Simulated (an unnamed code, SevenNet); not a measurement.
Lattice constant a of cubic perovskite KNbO3 (cubic high-temperature phase) at several levels of theory

No measured value is used here.

| level (code) | value (Å) |
|---|---|
| SevenNet-0 | 4.058 |
| LDA (unnamed code) | 3.954 |
| PBE (unnamed code) | [?] |
| PBEsol-D3(BJ) (unnamed code) | [?] |
| r²SCAN-D4 (unnamed code) | 3.990 |
| HSE06 (unnamed code) | 3.981 |

Problem. What belongs in the gaps?

Solution. 
- PBE (unnamed code), value (Å): 4.026
- PBEsol-D3(BJ) (unnamed code), value (Å): 3.965

SevenNet-0, LDA, PBE, PBEsol-D3(BJ), r²SCAN-D4, HSE06: the relaxation could not lower the start's symmetry, so the cell can be a saddle point above a distorted one. Cutoffs and k meshes differ between the levels. The unnamed code's density-functional and Hartree–Fock values are scalar-relativistic unless marked +SOC, with PAW data made under PBE.

Machine-learned potentials (SevenNet-0) are trained on DFT data: a solid inside that data is no test of them.
